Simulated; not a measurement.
1T (CdI2-type) CdI2 was calculated with r²SCAN (plane waves, PAW).

Settings: plane-wave cutoff 600 eV, 12×12×6 k mesh (along the axes of the cell as run), finite displacements, scalar-relativistic PAW data made under PBE.

The cell has the measured lattice parameters. Conventional cell: a = 4.2440 Å, b = 4.2440 Å, c = 6.8590 Å, α = 90.00°, β = 90.00°, γ = 120.00°.

Harmonic phonon frequencies (cm⁻¹; i marks an imaginary mode; at Γ without the LO shift):

```csv
q point,frequencies
Γ,0 0 0 58 58 86 86 113 136
M,43 45 54 71 81 100 109 111 136
A,17 17 35 52 52 88 88 107 151
```

No imaginary mode appears at these points.

Note: the cell isn't this level's own, so it is under some stress, which shifts stiffness and frequencies.

The program is a code for electronic structure.
